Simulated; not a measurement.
Rock-salt MgSe

These are PBEsol (plane waves, PAW) values and carry that method's errors.

Numerical settings: plane-wave cutoff 500 eV, 6×8×1 k mesh (along the axes of the cell as run), gaussian smearing 0.02 eV, scalar-relativistic PAW data made under PBE.

Cell: relaxed at this level.

```
Item                                  Value
--------------------------------  ---------
surface energy of the (110) face  0.81 J/m²
ionisation potential of the slab    4.95 eV
```

The slab of 16 atoms is relaxed and unreconstructed.

Computing time: roughly 12 core-minutes.
